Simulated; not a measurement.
Cohesive energy (eV/atom) of 40 elemental metals, computed with PBE (plane waves, PAW) and with LDA (plane waves, PAW). The set holds measured phases with no doubt noted on the run or the magnetic state but for the caveats below. 4 more of the class have both values but aren't in it, for one of these reasons: built or high-temperature cells, doubts on the run or the magnetic state, unlike cells, values of zero, layered or molecular crystals. Solids without a value at one level (not run, failed, or a magnetic order lost), or held back for tests, aren't counted.

Every twentieth of the way through the set, in order of the shift (worked out from unrounded values):

```csv
solid,PBE,LDA,shift (eV/atom)
bcc K,0.87,1.02,+0.15
bcc Cs,0.71,0.87,+0.16
bcc Li,1.61,1.80,+0.20
fcc Sr,1.61,1.89,+0.27
bcc Ba,1.88,2.24,+0.36
fcc Al,3.43,4.00,+0.57
body-centred tetragonal In,2.32,3.08,+0.76
hcp Zn,1.11,1.88,+0.77
hcp Lu,4.17,4.96,+0.78
α-phase Ga,2.63,3.44,+0.82
white tin (β-Sn),3.13,3.97,+0.84
fcc Cu,3.52,4.56,+1.04
hcp Hf,6.41,7.53,+1.12
hcp Zr,6.20,7.41,+1.21
fcc Ni,4.76,6.09,+1.33
bcc Ta,8.13,9.58,+1.45
hcp Co,5.02,6.67,+1.65
bcc Mo,6.31,8.10,+1.79
fcc Rh,5.73,7.60,+1.87
hcp Os,8.41,10.31,+1.90
hcp Ru,6.76,8.78,+2.03
```

The shift from PBE to LDA has a median of +0.83 eV/atom, and eight in ten lie between +0.19 eV/atom and +1.87 eV/atom; LDA is the larger in 40 of 40. Each level is at its own cell, so the shift holds the change of volume too.

The program's runs of these crystals have no spin polarisation, but for bcc Fe, hcp Co, fcc Ni.

Density-functional runs with spin start from parallel moments for bcc Fe, parallel moments for hcp Co, parallel moments for fcc Ni.

Spin–orbit coupling is left out, also for the solids with elements from indium on (bcc Ta, body-centred tetragonal In, hcp Os, bcc Ba, white tin (β-Sn), bcc W, hcp Tl, fcc Ir, hcp Re, bcc Cs and 4 more); its size isn't shown.

Free atoms are spin-polarised, in the lowest state found; at levels without +SOC their spin–orbit coupling is left out. Each level is taken at its own relaxed cell. Caveats: the cell is over a tenth larger than the published one (another phase or state, or a fault of the published cell, is possible) (PBE: hcp Tl). The program's density-functional and Hartree–Fock values are scalar-relativistic unless marked +SOC, with PAW data made under PBE.
